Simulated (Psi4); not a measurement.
# wB97M-V/aug-cc-pVTZ run of NaCl (SMILES [Na][Cl])

Aim: the vertical ionisation energy of NaCl at wB97M-V/aug-cc-pVTZ, from 2 runs. 

Program for the calculation: Psi4 1.11.

3 further runs of the same task are left out: 1 that didn't finish, 2 set aside as unsound or not needed.

**1. The molecule**

The species is NaCl (2 atoms), meant as a singlet with charge 0. SMILES: `[Na][Cl]`. The shape is that of a PBE0-D4/def2-TZVP optimisation.

Bond lengths: Na1–Cl2 2.358 Å.

**2. A single-point energy at wB97M-V/aug-cc-pVTZ**

The input, clna.py:

```python
import psi4

psi4.set_memory('1600 MB')
psi4.set_num_threads(1)
psi4.set_output_file('psi4.out', False)

molecule = psi4.geometry("""
0 1
Na
Cl 1 2.357741
symmetry c1
no_reorient
no_com
""")

psi4.set_options(dict(puream=True, e_convergence=1e-09, d_convergence=1e-08, scf_type='pk', dft_radial_points=99, dft_spherical_points=590))

result, w = psi4.energy("wb97m-v/aug-cc-pVTZ", molecule=molecule, return_wfn=True)
print(f'wb97m-v/aug-cc-pVTZ energy: {result:.10f} Eh')
```

On the command line:

```
$ python clna.py
```

psi4.out:

```text
[...]
  Running in c1 symmetry.
[...]
  Nuclear repulsion =   41.970741652832103
[...]
  Multiplicity = 1
[...]
  Nalpha       = 14
  Nbeta        = 14
[...]
    Number of basis functions: 100
[...]
   @RKS iter   1:  -622.47226708830635   -3.75074e-01   3.73820e-03 ADIIS/DIIS
[...]
   @RKS iter  10:  -622.55267028781657   -6.25278e-12   2.51820e-09 DIIS
[...]
    Orbital Energies [Eh]
    ---------------------
    Doubly Occupied:
       1A   -101.767140     2A    -38.752796     3A     -9.525124
       4A     -7.225225     5A     -7.224264     6A     -7.224264
       7A     -2.395847     8A     -1.298264     9A     -1.298264
      10A     -1.296452    11A     -0.806504    12A     -0.339883
      13A     -0.324770    14A     -0.324770
[...]
  @RKS Final Energy:  -622.55267028781657
   => Energetics <=
    Nuclear Repulsion Energy =             41.9707416528321033
    One-Electron Energy =                -948.9424908858227354
    Two-Electron Energy =                 317.0597195527599865
    DFT Exchange-Correlation Energy =     -32.7602620503311499
    Empirical Dispersion Energy =           0.0000000000000000
    VV10 Nonlocal Energy =                  0.1196214427452881
    Total Energy =                       -622.5526702878165679
[...]
 Multipole Moments:
 ------------------------------------------------------------------------------------
     Multipole            Electronic (a.u.)      Nuclear  (a.u.)        Total (a.u.)
 ------------------------------------------------------------------------------------
 L = 1.  Multiply by 2.5417464519 to convert [e a0] to [Debye]
 Dipole X            :         -0.0000000            0.0000000           -0.0000000
 Dipole Y            :          0.0000000            0.0000000            0.0000000
 Dipole Z            :         -3.9763261            0.4742097           -3.5021164
 Magnitude           :                                                    3.5021164
[...]
```

On the terminal:

```text
wb97m-v/aug-cc-pVTZ energy: -622.5526702878 Eh
```

It took 60 s on 1 thread of AMD EPYC 7R43 (Zen 3), shared host; peak memory 1.2 GiB.

**3. The doublet cation, same level**

The input, calc.in:

```
memory 1.6 GB

molecule {
  1 2
  Na    -0.989600     0.304100    -0.517000
  Cl     1.019100    -0.364200     0.521000
  units angstrom
  symmetry c1
}

set basis aug-cc-pVTZ
set reference uks
set puream true
set e_convergence 1e-09
set d_convergence 1e-08
set scf_type pk
set dft_radial_points 99
set dft_spherical_points 590
set maxiter 100

energy("wb97m-v")
```

On the command line:

```
$ psi4 calc.in calc.out -n 1
```

calc.out:

```text
[...]
  Running in c1 symmetry.
[...]
  Nuclear repulsion =   41.970734265337235
[...]
  Multiplicity = 2
[...]
  Nalpha       = 14
  Nbeta        = 13
[...]
    Number of basis functions: 100
[...]
   @UKS iter   1:  -622.20590872802450   -1.08715e-01   1.28448e-03 DIIS/ADIIS
[...]
   @UKS iter   9:  -622.21143033022349   -3.18323e-12   2.15239e-09 DIIS
[...]
   @S^2 Observed:                7.521436639E-01
[...]
    Orbital Energies [Eh]
    ---------------------
    Alpha Occupied:
       1A   -102.158679     2A    -38.977357     3A     -9.913002
       4A     -7.629926     5A     -7.607632     6A     -7.606729
       7A     -2.618011     8A     -1.521291     9A     -1.520213
      10A     -1.519726    11A     -1.182726    12A     -0.713873
      13A     -0.684872    14A     -0.669764
    Alpha Virtual:
      15A     -0.188142    16A     -0.120587    17A     -0.118147
      18A     -0.103860    19A     -0.069168    20A     -0.059481
      21A     -0.059461    22A     -0.058495    23A     -0.056998
      24A     -0.056709    25A     -0.047660    26A     -0.046163
[...]
  @UKS Final Energy:  -622.21143033022349
   => Energetics <=
    Nuclear Repulsion Energy =             41.9707342653372351
    One-Electron Energy =                -940.1379006802766298
    Two-Electron Energy =                 308.4658195714091562
    DFT Exchange-Correlation Energy =     -32.6269861864513189
    Empirical Dispersion Energy =           0.0000000000000000
    VV10 Nonlocal Energy =                  0.1169026997580140
    Total Energy =                       -622.2114303302234930
[...]
 Multipole Moments:
 ------------------------------------------------------------------------------------
     Multipole            Electronic (a.u.)      Nuclear  (a.u.)        Total (a.u.)
 ------------------------------------------------------------------------------------
 L = 1.  Multiply by 2.5417464519 to convert [e a0] to [Debye]
 Dipole X            :         -0.0000000           -0.0000000           -0.0000000
 Dipole Y            :          0.0000000            0.0000000            0.0000000
 Dipole Z            :         -2.6072957            0.4742098           -2.1330859
 Magnitude           :                                                    2.1330859
[...]
```

It took 62 s on 1 thread of AMD EPYC 7R43 (Zen 3), shared host; peak memory 1.2 GiB.

**4. Outcome**

Level: wB97M-V/aug-cc-pVTZ.

| quantity | value |
| --- | --- |
| singlet NaCl: total energy | -622.55267 Eh |
| singlet NaCl: dipole moment | 8.90 D |
| singlet NaCl: HOMO energy | -8.84 eV |
| singlet NaCl: LUMO energy | -1.10 eV |
| singlet NaCl: HOMO–LUMO gap | 7.74 eV |
| doublet cation: total energy | -622.21143 Eh |
| doublet cation: HOMO energy (highest over α and β) | -17.73 eV |
| doublet cation: LUMO energy (lowest over α and β) | -9.80 eV |
| doublet cation: ⟨S²⟩ | 0.752 |
| vertical ionisation energy (to the doublet cation) | 9.286 eV |

In words: The vertical ionisation energy comes to 9.29 eV (214 kcal/mol). The negative HOMO energy of the first species, 8.84 eV, lies 0.45 eV below that difference.
